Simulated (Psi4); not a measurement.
# CHNS (isothiocyanic acid): PBE/6-311+G(d,p) (sweep point 3)

What is the vertical singlet–triplet gap of CHNS (isothiocyanic acid) at PBE/6-311+G** (sweep point 3)? 

The calculation is run with Psi4 1.11.

4 further runs of the same task are left out: 4 set aside as unsound or not needed.

## (1) The system as given

The species is CHNS (4 atoms), meant as a singlet with charge 0. As SMILES, `N=C=S`. Geometry: relaxed at PBE0-D4/def2-TZVP.

Bond lengths: N1–C2 1.197 Å, C2–S3 1.563 Å, N1–H4 1.004 Å. Angles: N1–C2–S3 174.4°, C2–N1–H4 132.5°.

## (2) The energy at PBE/6-311+G(d,p) (sweep point 3)

Contents of calc.in:

```
memory 1600 mb

molecule {
  0 1
  N     -0.250070     0.634650    -0.475270
  C      0.306250    -0.206190     0.170680
  S      1.162880    -1.237190     0.975330
  H     -1.219070     0.808720    -0.670740
  symmetry c1
}

set puream true
set scf_type pk
set dft_radial_points 35
set dft_spherical_points 110

energy('pbe/6-311+G**')
```

The run is started by

```
psi4 -i calc.in -o calc.out -n 1
```

calc.out:

```text
[...]
  Running in c1 symmetry.
[...]
  Nuclear repulsion =   80.201261281549932
[...]
  Multiplicity = 1
[...]
  Nalpha       = 15
  Nbeta        = 15
[...]
    Number of basis functions: 80
[...]
   @RKS iter   1:  -490.85193528812005    2.39079e-01   1.39457e-02 DIIS/ADIIS
[...]
   @RKS iter  10:  -491.39910972285168   -2.45540e-08   5.85878e-07 DIIS
[...]
    Orbital Energies [Eh]
    ---------------------
    Doubly Occupied:
       1A    -88.047758     2A    -14.016686     3A     -9.990316
       4A     -7.685925     5A     -5.707656     6A     -5.701375
       7A     -5.699600     8A     -0.884539     9A     -0.728406
      10A     -0.566361    11A     -0.411753    12A     -0.371759
      13A     -0.371526    14A     -0.252560    15A     -0.238605
[...]
  @RKS Final Energy:  -491.39910972285168
   => Energetics <=
    Nuclear Repulsion Energy =             80.2012612815499324
    One-Electron Energy =                -834.8052002368708600
    Two-Electron Energy =                 301.2904135666630054
    DFT Exchange-Correlation Energy =     -38.0855843341937472
    Empirical Dispersion Energy =           0.0000000000000000
    VV10 Nonlocal Energy =                  0.0000000000000000
    Total Energy =                       -491.3991097228516765
[...]
 Multipole Moments:
 ------------------------------------------------------------------------------------
     Multipole            Electronic (a.u.)      Nuclear  (a.u.)        Total (a.u.)
 ------------------------------------------------------------------------------------
 L = 1.  Multiply by 2.5417464519 to convert [e a0] to [Debye]
 Dipole X            :          0.9635865           -1.6999670           -0.7363804
 Dipole Y            :         -1.0692178            1.2503437            0.1811259
 Dipole Z            :          0.8399178           -1.0236483           -0.1837305
 Magnitude           :                                                    0.7802689
[...]
```

It took 4.5 s on 1 thread of Intel Xeon at 2.70GHz, shared host; peak memory 0.3 GiB.

## (3) The triplet, same level

Contents of calc.dat:

```
memory 1600 MB

molecule {
  0 3
  N     -0.250070     0.634650    -0.475270
  C      0.306250    -0.206190     0.170680
  S      1.162880    -1.237190     0.975330
  H     -1.219070     0.808720    -0.670740
  units angstrom
  symmetry c1
}

set {
  basis 6-311+G**
  reference uks
  puream true
  scf_type pk
  dft_radial_points 35
  dft_spherical_points 110
  maxiter 100
}

energy('pbe')
```

The run is started by

```
psi4 calc.dat calc.out -n 1
```

calc.out:

```text
[...]
  Running in c1 symmetry.
[...]
  Nuclear repulsion =   80.201261281549932
[...]
  Multiplicity = 3
[...]
  Nalpha       = 16
  Nbeta        = 14
[...]
    Number of basis functions: 80
[...]
   @UKS iter   1:  -490.67655707857227    4.14457e-01   1.36021e-02 ADIIS/DIIS
[...]
   @UKS iter  14:  -491.23738720236668    4.45116e-08   3.30974e-07 DIIS
[...]
   @S^2 Observed:                2.006078031E+00
[...]
    Orbital Energies [Eh]
    ---------------------
    Alpha Occupied:
       1A    -88.092581     2A    -14.031355     3A     -9.935584
       4A     -7.727719     5A     -5.752900     6A     -5.746779
       7A     -5.737391     8A     -0.887898     9A     -0.754390
      10A     -0.564276    11A     -0.434697    12A     -0.391560
      13A     -0.373661    14A     -0.290600    15A     -0.268576
      16A     -0.081152
    Alpha Virtual:
      17A     -0.054112    18A     -0.026888    19A      0.015053
      20A      0.024240    21A      0.037693    22A      0.041640
      23A      0.071200    24A      0.076464    25A      0.078142
[...]
  @UKS Final Energy:  -491.23738720236668
   => Energetics <=
    Nuclear Repulsion Energy =             80.2012612815499324
    One-Electron Energy =                -834.2595687688034332
    Two-Electron Energy =                 300.9322095200460581
    DFT Exchange-Correlation Energy =     -38.1112892351592336
    Empirical Dispersion Energy =           0.0000000000000000
    VV10 Nonlocal Energy =                  0.0000000000000000
    Total Energy =                       -491.2373872023666763
[...]
 Multipole Moments:
 ------------------------------------------------------------------------------------
     Multipole            Electronic (a.u.)      Nuclear  (a.u.)        Total (a.u.)
 ------------------------------------------------------------------------------------
 L = 1.  Multiply by 2.5417464519 to convert [e a0] to [Debye]
 Dipole X            :          1.2721343           -1.6999670           -0.4278327
 Dipole Y            :         -1.3601419            1.2503437           -0.1097982
 Dipole Z            :          1.0718562           -1.0236483            0.0482079
 Magnitude           :                                                    0.4443202
[...]
```

Wall time 4.8 s (1 thread of Intel Xeon at 2.70GHz, shared host); peak memory 0.3 GiB.

## (4) What came out

Level: PBE/6-311+G** (sweep point 3).

| quantity | value |
| --- | --- |
| singlet: total energy | -491.39911 Eh |
| singlet: dipole moment | 1.98 D |
| singlet: HOMO energy | -6.49 eV |
| singlet: LUMO energy | -2.03 eV |
| singlet: HOMO–LUMO gap | 4.46 eV |
| triplet: total energy | -491.23739 Eh |
| triplet: dipole moment | 1.13 D |
| triplet: HOMO energy (highest over α and β) | -2.21 eV |
| triplet: ⟨S²⟩ | 2.006 |
| vertical energy of the triplet above the singlet | 4.401 eV |

**Reading.** At this shape the triplet lies 4.40 eV (101 kcal/mol) above the singlet.
